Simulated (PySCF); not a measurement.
**C4H6O2: a tour of settings**

Aim: see how C4H6O2 (`CCOC=C=O`) answers to the choice of functional, basis, grid and SCF options.

Programs: PySCF 2.14.0, with density-fitted response routines of our own. Each step states its level of theory. These are calculated values for one molecule, in the gas phase or a continuum, unless marked as measured. Atoms count from 0, in the outputs and in this text.

## Step 1: The molecule as given

12 atoms, charge 0, multiplicity 1; geometry from: GFN2-xTB.

Bonds of the start (Å): C0–C1 1.52, C1–O2 1.41, O2–C3 1.38, C3–C4 1.30, C4–O5 1.17, C0–H6 1.09, C0–H7 1.09, C0–H8 1.09, C1–H9 1.10, C1–H10 1.10, C3–H11 1.08.

## Step 2: Nuclear shieldings: PBE0/pcSseg-1

Job settings and geometry (Å):

```
{"job": {"kind": "nmr", "xc": "PBE0", "basis": "pcSseg-1"}, "charge": 0, "multiplicity": 1}
C     -1.882070    -0.190201    -0.254930
C     -0.430611    -0.229791     0.191037
O      0.320831     0.598222    -0.671834
C      1.666827     0.653058    -0.375120
C      2.284319     0.036108     0.588015
O      2.896167    -0.492496     1.435969
H     -2.484789    -0.821117     0.391794
H     -1.964070    -0.544449    -1.278772
H     -2.255039     0.829274    -0.209977
H     -0.039604    -1.258395     0.152012
H     -0.332142     0.128246     1.227641
H      2.221379     1.290855    -1.045343
```

Method: GIAO PBE0/pcSseg-1 NMR shielding, non-relativistic, gas phase.

Run with:

```
OMP_NUM_THREADS=1 python probes_run.py task.json out
```

The driver reads the jobs from task.json and runs them one after another.

The log of the run:

```text
coarse grid: 10240 points
cycle   1  E = -305.8641091794  dE =  9.394e-01  |g| = 7.684e-01  |ddm| = 3.077e+00
cycle   2  E = -305.5619751317  dE =  3.021e-01  |g| = 1.501e+00  |ddm| = 1.520e+00
cycle   3  E = -305.9675366797  dE = -4.056e-01  |g| = 2.030e-01  |ddm| = 1.051e+00
cycle   4  E = -305.9748625519  dE = -7.326e-03  |g| = 9.483e-02  |ddm| = 2.124e-01
cycle   5  E = -305.9766080118  dE = -1.745e-03  |g| = 2.115e-02  |ddm| = 7.937e-02
cycle   6  E = -305.9767036933  dE = -9.568e-05  |g| = 4.802e-03  |ddm| = 1.734e-02
cycle   7  E = -305.9767084930  dE = -4.800e-06  |g| = 1.113e-03  |ddm| = 3.468e-03
final grid: 99480 points
cycle   8  E = -306.0343478573  dE = -6.519e-06  |g| = 1.472e-02  |ddm| = 2.075e-02
cycle   9  E = -306.0342509499  dE =  9.691e-05  |g| = 2.723e-02  |ddm| = 2.355e-02
cycle  10  E = -306.0343851879  dE = -1.342e-04  |g| = 3.833e-03  |ddm| = 1.675e-02
cycle  11  E = -306.0343879978  dE = -2.810e-06  |g| = 4.741e-04  |ddm| = 2.434e-03
cycle  12  E = -306.0343880374  dE = -3.960e-08  |g| = 1.643e-04  |ddm| = 5.003e-04
cycle  13  E = -306.0343880439  dE = -6.469e-09  |g| = 2.851e-05  |ddm| = 1.620e-04
cycle  14  E = -306.0343880440  dE = -1.814e-10  |g| = 1.134e-05  |ddm| = 2.941e-05
converged SCF energy = -306.0343880440

GIAO shielding tensors (ppm)
atom      isotropic    diamagn.    paramagn.     s11        s22        s33       span
  0 C      168.723     246.075     -77.353    151.830    169.061    185.276     33.446
  1 C      118.100     249.615    -131.515     82.991    100.492    170.817     87.825
  2 O      354.029     395.821     -41.792    233.996    286.600    541.490    307.493
  3 C      100.944     249.862    -148.918     18.532    116.435    167.866    149.334
  4 C      -72.609     261.205    -333.813   -104.722    -87.284    -25.820     78.903
  5 O     -242.169     401.329    -643.498   -664.041   -287.624    225.158    889.200
  6 H       30.661      28.714       1.947     26.630     27.854     37.498     10.867
  7 H       30.097      29.244       0.853     26.333     28.264     35.694      9.361
  8 H       30.096      29.230       0.866     26.332     28.260     35.696      9.364
  9 H       28.502      32.911      -4.409     24.069     28.505     32.932      8.863
 10 H       28.503      32.890      -4.387     24.072     28.506     32.931      8.859
 11 H       24.810      27.422      -2.611     17.222     22.732     34.478     17.256
```

Wall time 20 s (1 thread of Intel Xeon at 2.70GHz, shared host).

The references, computed at this level on geometries of the same kind, shield at (ppm): ¹H TMS 31.72, ¹³C TMS 186.9, ¹⁷O H2O 336.1. Their shielding less the atom's gives the shift. The references are single molecules in the gas phase, so shifts against H2O, NH3, PH3, H3PO4 or CFCl3 are not on the usual liquid scales and can be off by tens of ppm. Atoms listed in one row are averaged.

```
     atoms                                environment  σ (ppm)  δ (ppm)  δ scaled to CDCl3
        C4                 central carbon of a ketene    -72.6    259.5              251.4
        C3                terminal carbon of a ketene    100.9     86.0               82.0
        C1                        sp3 CH2 bonded to O    118.1     68.8               65.3
        C0                              methyl carbon    168.7     18.2               15.9
       H11  hydrogen on a terminal carbon of a ketene    24.81     6.91               6.62
   H9, H10         hydrogen on an sp3 CH2 bonded to O    28.50     3.21               3.14
H6, H7, H8                hydrogen on a methyl carbon    30.28     1.43               1.46
        O5                            carbonyl oxygen   -242.2    578.2                  –
        O2                               ether oxygen    354.0    -17.9                  –
```

The scaled column applies a straight-line fit of computed shieldings to shifts measured in CDCl3 (root-mean-square error 0.16 ppm for H, 1.9 ppm for C).

The run also stored atomic charges by several schemes (e):

```
atoms  Mulliken    IAO  Hirshfeld  ESP fit
   C0     -0.26  -0.42      -0.12    -0.52
   C1     -0.04  -0.05       0.01     0.36
   O2     -0.47  -0.34      -0.12    -0.22
   C3      0.04  -0.16      -0.05    -0.54
   C4      0.24   0.35       0.16     0.47
   O5     -0.27  -0.29      -0.16    -0.32
```

Mayer bond orders: C0–C1 1.08, C1–O2 0.88, O2–C3 0.97, C3–C4 1.70, C4–O5 2.10.

Orbitals, density, ELF and potential are computed afterwards from the orbital file.

Frontier orbitals at PBE0/pcSseg-1, with the share of their density that lies nearest to each atom:

```
orbital  energy (eV)                                   lies on
   HOMO        -6.13  C3 28 %; O2, O5 about 22 % each; C4 19 %
   LUMO        -1.61                 C4 45 %; O5 28 %; H11 8 %
```

ELF in a plane through or near 8 of the atoms.

Ten even steps from '0' (0.00) to '9' (1.00):
```
0000000000000000000000000000
0000000000000000000000000000
0000000000000000000000000000
0000001100000000000000000000
0000135421000000000000000000
0001478753000000001474000000
0002685664100111006999600000
0002674686201454118999910000
0001468633302652558999810000
0000256153501425873587300000
0000012586356885742142000000
0000000331484373146641000000
0000003897365584013420000000
0000019999626884000000000000
0000019999403652000000000000
0000006999100110000000000000
0000000242000000000000000000
0000000000000000000000000000
0000000000000000000000000000
0000000000000000000000000000
```
The map spans 11.1 Å across and 8.5 Å up, centred on the molecule. Atoms in the plane (x, y in Å): C0 (1.9, -0.1), C1 (0.4, 0.3), O2 (-0.3, -0.9), C3 (-1.7, -0.7), C4 (-2.3, 0.4), O5 (-3.0, 1.4), H6 (2.5, 0.9), H11 (-2.2, -1.7).

log10 of the density (e/Å³) in the same plane.

Values, 10 rows by 14 columns:
```
-4.0 -4.0 -4.0 -4.0 -4.0 -4.0 -4.0 -4.0 -4.0 -4.0 -4.0 -4.0 -4.0 -4.0
-4.0 -4.0 -3.6 -2.9 -3.2 -4.0 -4.0 -4.0 -4.0 -4.0 -4.0 -4.0 -4.0 -4.0
-4.0 -3.0 -1.7 -1.0 -1.4 -2.3 -2.8 -2.6 -2.8 -2.8 -2.8 -3.3 -4.0 -4.0
-4.0 -2.1 -0.7  1.0 -0.2 -1.4 -1.5 -1.1 -1.5 -1.2 -1.0 -2.0 -3.4 -4.0
-4.0 -2.3 -1.0  0.3  0.4 -0.6 -0.7  0.2 -0.2  0.0  0.2 -1.4 -3.0 -4.0
-4.0 -3.2 -2.0 -0.8  0.3  0.2  0.1  0.3  0.0  1.0 -0.2 -1.7 -3.1 -4.0
-4.0 -4.0 -2.7 -1.1  0.2  0.2  0.6  0.4 -1.1 -0.7 -1.0 -2.2 -3.5 -4.0
-4.0 -4.0 -3.1 -1.4 -0.3 -0.9 -1.0 -1.0 -2.0 -2.2 -2.3 -3.1 -4.0 -4.0
-4.0 -4.0 -3.9 -2.7 -2.1 -2.4 -2.8 -2.9 -3.6 -3.7 -3.8 -4.0 -4.0 -4.0
-4.0 -4.0 -4.0 -4.0 -3.9 -4.0 -4.0 -4.0 -4.0 -4.0 -4.0 -4.0 -4.0 -4.0
```
The map spans 11.1 Å across and 8.5 Å up, centred on the molecule. Atoms in the plane (x, y in Å): C0 (1.9, -0.1), C1 (0.4, 0.3), O2 (-0.3, -0.9), C3 (-1.7, -0.7), C4 (-2.3, 0.4), O5 (-3.0, 1.4), H6 (2.5, 0.9), H11 (-2.2, -1.7).

On the surface of density 0.002 e/bohr³ the electrostatic potential runs from -1.06 V near O2 to 1.27 V near H11.

## Step 3: TDDFT and polarisability: PBE0/def2-SVPD

Settings changed since step 2:

```diff
@@ -1,2 +1,2 @@
-{"job": {"kind": "nmr", "xc": "PBE0", "basis": "pcSseg-1"}, "charge": 0, "multiplicity": 1}
+{"job": {"kind": "uv", "xc": "PBE0", "basis": "def2-SVPD", "nstates": 6, "ntriplets": 2}, "charge": 0, "multiplicity": 1}
 C     -1.882070    -0.190201    -0.254930
```

Level: TDDFT PBE0/def2-SVPD, vertical, gas phase, core orbitals frozen in the response.

The log of the run:

```text
coarse grid: 10240 points
cycle   1  E = -305.6954598598  dE =  8.896e-01  |g| = 7.323e-01  |ddm| = 4.715e+00
cycle   2  E = -305.3990543489  dE =  2.964e-01  |g| = 1.456e+00  |ddm| = 2.058e+00
cycle   3  E = -305.7951688249  dE = -3.961e-01  |g| = 1.818e-01  |ddm| = 1.302e+00
cycle   4  E = -305.8010666768  dE = -5.898e-03  |g| = 9.027e-02  |ddm| = 2.900e-01
cycle   5  E = -305.8027370751  dE = -1.670e-03  |g| = 2.057e-02  |ddm| = 1.238e-01
cycle   6  E = -305.8028314545  dE = -9.438e-05  |g| = 4.397e-03  |ddm| = 3.028e-02
cycle   7  E = -305.8028355702  dE = -4.116e-06  |g| = 1.023e-03  |ddm| = 5.838e-03
final grid: 99480 points
cycle   8  E = -305.8592899749  dE = -9.810e-06  |g| = 1.345e-02  |ddm| = 9.388e-02
cycle   9  E = -305.8592041645  dE =  8.581e-05  |g| = 2.501e-02  |ddm| = 3.136e-02
cycle  10  E = -305.8593233928  dE = -1.192e-04  |g| = 3.442e-03  |ddm| = 2.067e-02
cycle  11  E = -305.8593257580  dE = -2.365e-06  |g| = 4.386e-04  |ddm| = 3.154e-03
cycle  12  E = -305.8593257949  dE = -3.686e-08  |g| = 1.477e-04  |ddm| = 7.768e-04
cycle  13  E = -305.8593258001  dE = -5.284e-09  |g| = 2.963e-05  |ddm| = 2.250e-04
cycle  14  E = -305.8593258004  dE = -2.102e-10  |g| = 1.143e-05  |ddm| = 6.372e-05
converged SCF energy = -305.8593258004

Static polarisability (au): isotropic 56.015, principal 43.216 53.052 71.777

Singlet excitations
state   eV       nm        f      main configurations
  1   2.4349    509.2   0.00013   H->L 0.99
  2   5.6386    219.9   0.01900   H->L+1 0.87, H->L+2 0.12
  3   6.2072    199.7   0.00027   H-1->L 0.95
  4   6.2678    197.8   0.00001   H->L+2 0.81, H->L+1 0.12
  5   6.6426    186.7   0.00002   H->L+3 0.94
  6   6.9964    177.2   0.00743   H-2->L 0.69, H->L+4 0.26

Triplet excitations (Tamm-Dancoff, eV): 1.9477 5.1725
```

It took 26 s on 1 thread of Intel Xeon at 2.70GHz, shared host; peak memory 0.76 GiB.

The orbitals next to the gap, with their largest atomic shares:

```
orbital      eV                      atoms
 HOMO−3  -11.08  C0 31 %, O2 21 %, H7 12 %
 HOMO−2  -10.04  O2 40 %, C1 22 %, C0 16 %
 HOMO−1   -9.42  O2 25 %, C1 21 %, C3 11 %
   HOMO   -6.22  C3 27 %, O2 25 %, C4 21 %
   LUMO   -1.70  C4 38 %, O5 31 %, C3 14 %
 LUMO+1    0.67  C4 22 %, C1 16 %, C0 12 %
 LUMO+2    1.09  C0 20 %, C4 18 %, O5 11 %
```

With each of the 6 states as a Gaussian band of 0.4 eV half-width at 1/e, the curve within the window shown has maxima at 220 nm (ε 770), 177 nm (ε 300) L/(mol cm). Beyond the last state computed it falls off for lack of states. The curve at chosen wavelengths:

(nm, ε (L/mol/cm)): (170, 171), (190, 89), (210, 498), (231, 489), (251, 37), (271, 1), (291, 0), (311, 0), (332, 0), (352, 0), (372, 0), (392, 0), (412, 1), (433, 2), (453, 3), (473, 4), (493, 5), (513, 5), (534, 5), (554, 4), (574, 3), (594, 2), (614, 2), (635, 1), (655, 1), (675, 1)

Leading natural transition orbitals of singlet state 2: the hole lies on C3 29 %; O2, O5 about 22 % each; C4 19 %; the particle on O5 21 %; H9, H10, H11 about 15 % each; C4 17 %.

Leading natural transition orbitals of singlet state 1: the hole lies on C3 30 %; O2, O5 about 21 % each; C4 19 %; the particle on C4 46 %; O5 28 %; H11 8 %.

Ground-state properties from the same run:

```
           property  computed
  dipole moment (D)      1.32
polarisability (Å³)      8.30
 HOMO–LUMO gap (eV)      4.52
      −ε(HOMO) (eV)      6.22
```

## Step 4: Spin-spin couplings: mPW1PW91/def2-TZVP in chloroform

Settings changed since step 3:

```diff
@@ -1,2 +1,2 @@
-{"job": {"kind": "uv", "xc": "PBE0", "basis": "def2-SVPD", "nstates": 6, "ntriplets": 2}, "charge": 0, "multiplicity": 1}
+{"job": {"kind": "j", "xc": "mPW1PW91", "basis": "def2-TZVP", "solvent": "chloroform", "grid": 4}, "charge": 0, "multiplicity": 1}
 C     -1.882070    -0.190201    -0.254930
```

Level: mPW1PW91/def2-TZVP indirect spin-spin coupling, non-relativistic, IEF-PCM chloroform.

The log of the run:

```text
coarse grid: 10240 points
cycle   1  E = -306.3535300273  dE =  9.242e-01  |g| = 7.935e-01  |ddm| = 2.702e+00
cycle   2  E = -306.0717740679  dE =  2.818e-01  |g| = 1.482e+00  |ddm| = 1.393e+00
cycle   3  E = -306.4630078422  dE = -3.912e-01  |g| = 1.747e-01  |ddm| = 9.581e-01
cycle   4  E = -306.4682043555  dE = -5.197e-03  |g| = 8.511e-02  |ddm| = 1.601e-01
cycle   5  E = -306.4695144891  dE = -1.310e-03  |g| = 2.253e-02  |ddm| = 6.573e-02
cycle   6  E = -306.4696167053  dE = -1.022e-04  |g| = 4.600e-03  |ddm| = 1.626e-02
cycle   7  E = -306.4696208712  dE = -4.166e-06  |g| = 1.070e-03  |ddm| = 2.911e-03
final grid: 265200 points
cycle   8  E = -306.4629175228  dE = -4.802e-05  |g| = 9.107e-03  |ddm| = 4.897e-02
cycle   9  E = -306.4628897189  dE =  2.780e-05  |g| = 1.535e-02  |ddm| = 1.281e-02
cycle  10  E = -306.4629318063  dE = -4.209e-05  |g| = 2.226e-03  |ddm| = 8.645e-03
cycle  11  E = -306.4629327318  dE = -9.255e-07  |g| = 3.536e-04  |ddm| = 1.276e-03
cycle  12  E = -306.4629327442  dE = -1.242e-08  |g| = 2.151e-04  |ddm| = 3.512e-04
cycle  13  E = -306.4629327538  dE = -9.559e-09  |g| = 2.308e-05  |ddm| = 1.662e-04
cycle  14  E = -306.4629327539  dE = -1.073e-10  |g| = 1.029e-05  |ddm| = 2.619e-05
converged SCF energy = -306.4629327539

Indirect spin-spin couplings (Hz)
  i      j    bonds     total        FC       PSO       DSO        SD
  0 C    1 C    1     33.956    34.421    -0.662     0.197         -
  0 C    2 O    2    -10.032   -10.136     0.115    -0.010         -
  0 C    3 C    3      6.718     6.781     0.028    -0.091         -
  0 C    4 C    4     -0.322    -0.273    -0.005    -0.044         -
  0 C    6 H    1    119.357   117.329     1.411     0.617         -
  0 C    7 H    1    120.126   118.122     1.353     0.651         -
  0 C    8 H    1    120.130   118.126     1.353     0.651         -
  0 C    9 H    2     -2.719    -2.599     0.069    -0.189         -
  0 C   10 H    2     -2.726    -2.606     0.069    -0.189         -
  0 C   11 H    4      0.183     0.239     0.295    -0.351         -
  1 C    2 O    1     24.959    25.448    -0.358    -0.132         -
  1 C    3 C    2     -3.388    -3.138    -0.227    -0.023         -
  1 C    4 C    3      5.103     5.014     0.024     0.065         -
  1 C    6 H    2     -0.013    -0.049     0.155    -0.119         -
  1 C    7 H    2     -6.706    -6.607     0.029    -0.128         -
  1 C    8 H    2     -6.695    -6.596     0.028    -0.128         -
  1 C    9 H    1    132.008   130.761     0.212     1.034         -
  1 C   10 H    1    132.025   130.778     0.212     1.034         -
  1 C   11 H    3      7.950     8.070     0.489    -0.609         -
  2 O    3 C    1     32.912    34.064    -1.011    -0.141         -
  2 O    4 C    2      2.558     4.597    -2.051     0.012         -
  2 O    6 H    3    -14.728   -14.837    -0.139     0.247         -
  2 O    7 H    3     -1.972    -1.807    -0.117    -0.048         -
  2 O    8 H    3     -1.938    -1.773    -0.117    -0.047         -
  2 O    9 H    2     -1.944    -1.733    -0.308     0.097         -
  2 O   10 H    2     -1.941    -1.729    -0.308     0.097         -
  2 O   11 H    2    -16.071   -14.409    -1.786     0.124         -
  3 C    4 C    1    137.991   143.627    -5.928     0.292         -
  3 C    5 O    2      9.314     3.833     5.381     0.100         -
  3 C    6 H    4      1.554     1.609     0.303    -0.358         -
  3 C    7 H    4     -0.534    -0.472     0.225    -0.287         -
  3 C    8 H    4     -0.536    -0.474     0.225    -0.287         -
  3 C    9 H    3      2.207     2.163     0.041     0.003         -
  3 C   10 H    3      2.215     2.171     0.041     0.004         -
  3 C   11 H    1    186.572   185.479     0.023     1.070         -
  4 C    5 O    1     37.291    16.071    21.261    -0.041         -
  4 C    6 H    5     -0.228    -0.185     0.109    -0.153         -
  4 C    9 H    4      0.276    -0.014    -0.077     0.367         -
  4 C   10 H    4      0.275    -0.014    -0.078     0.367         -
  4 C   11 H    2     10.642    12.084    -1.159    -0.283         -
  5 O    9 H    5     -0.477    -0.219    -0.248    -0.009         -
  5 O   10 H    5     -0.477    -0.219    -0.249    -0.009         -
  5 O   11 H    3      0.302    -1.069     1.068     0.302         -
  6 H    7 H    2    -13.441   -13.170     2.520    -2.791         -
  6 H    8 H    2    -13.428   -13.157     2.520    -2.791         -
  6 H    9 H    3      1.796     1.842     0.364    -0.410         -
  6 H   10 H    3      1.778     1.824     0.368    -0.415         -
  6 H   11 H    5     -0.510    -0.250     1.193    -1.453         -
  7 H    8 H    2    -11.850   -11.628     2.407    -2.629         -
  7 H    9 H    3      4.533     4.603     0.348    -0.418         -
  7 H   10 H    3     11.382    12.070     2.150    -2.838         -
  7 H   11 H    5     -0.257    -0.095     0.817    -0.979         -
  8 H    9 H    3     11.390    12.078     2.150    -2.838         -
  8 H   10 H    3      4.560     4.630     0.344    -0.414         -
  8 H   11 H    5     -0.256    -0.095     0.817    -0.979         -
  9 H   10 H    2     -8.111    -7.924     1.555    -1.742         -
  9 H   11 H    4     -0.722    -0.375     1.553    -1.900         -
 10 H   11 H    4     -0.720    -0.373     1.552    -1.899         -
```

Wall time 52 s (1 thread of Intel Xeon at 2.70GHz, shared host); peak memory 0.93 GiB.

This basis has no tight s functions, so the Fermi-contact terms are rough.

A choice of the couplings up to four bonds, sorted by the number of bonds, with means over like pairs; isotopes 13C, 1H, 17O:

```
  pair  bonds  J (Hz)  Fermi contact (Hz)  dihedral (°)
C3–H11      1   186.6               185.5             –
 C3–C4      1   138.0               143.6             –
 C1–H9      1   132.0               130.8             –
 C0–H6      1   119.9               117.9             –
 C4–O5      1    37.3                16.1             –
 C0–C1      1    34.0                34.4             –
 O2–C3      1    32.9                34.1             –
 C1–O2      1    25.0                25.4             –
O2–H11      2   -16.1               -14.4             –
 H6–H7      2   -12.9               -12.7             –
C4–H11      2    10.6                12.1             –
 C0–O2      2   -10.0               -10.1             –
 C3–O5      2     9.3                 3.8             –
H9–H10      2    -8.1                -7.9             –
 C1–H6      2    -4.5                -4.4             –
 C1–C3      2    -3.4                -3.1             –
 C0–H9      2    -2.7                -2.6             –
C1–H11      3     8.0                 8.1          -180
 C0–C3      3     6.7                 6.8           180
 O2–H6      3    -6.2                -6.1             –
 H6–H9      3     5.9                 6.2             –
 C1–C4      3     5.1                 5.0             0
 C3–H9      3     2.2                 2.2           -59
```

The spin-dipole term was not solved, so all couplings lack that part.

The response was solved for the nuclei of C, H alone, so couplings that need other nuclei can be missing.

Quadrupole couplings from the field gradients of the same density:

```
atom  isotope  eQq/h (MHz)     η
  O2      17O         11.5  0.99
  O5      17O        8.382  0.45
```

Shifts (PBE0/pcSseg-1, scaled to CDCl3) and these couplings together give the proton spectrum at 300 MHz below.

¹H NMR δ 6.62 (s, 1H), 3.14 (q, J = 5.9 Hz, 2H), 1.46 (t, J = 5.9 Hz, 3H). The letters are first-order; like nuclei with unlike couplings give more lines.

(Part 1 of 2 ends here.)
